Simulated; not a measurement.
Gas-phase reaction in SMILES: C=[C]Cl -> C=[C-]Cl (an electron is taken up)

Wanted: adiabatic electron affinity (0 K, with zero-point energies), in eV. Positive where the reaction releases energy. Set-up: no spin-orbit coupling; dispersion terms only where a functional's name holds one; non-relativistic; UHF or UKS for open shells. First-principles rows: single points at B3LYP-D3(BJ) geometries, with unscaled harmonic terms from B3LYP/6-31G* at its own minima. Anions need diffuse functions, which STO-3G, LANL2DZ, def2-SVP, cc-pVDZ and Pople sets without + lack.

| species | coefficient | E at B3LYP/STO-3G, Eh | E at PBE/def2-TZVPD, Eh | zero-point energy, kcal/mol |
|---|---|---|---|---|
| C=[C]Cl | +1 | -531.51687 | -537.26427 | 18.48 |
| C=[C-]Cl | -1 | -531.46578 | -537.32040 | 17.44 |

 1 Eh = 27.2114 eV and 1 eV = 23.0605 kcal/mol.

Q: Compute it at each level from the table.

A: 
- B3LYP/STO-3G: the sum of coefficient times E is -0.05109 Eh, or -1.390 eV; the zero-point energies add 0.045. Result: -1.35 eV.
- PBE/def2-TZVPD: the sum of coefficient times E is 0.05613 Eh, or 1.527 eV; the zero-point energies add 0.045. Result: 1.57 eV.
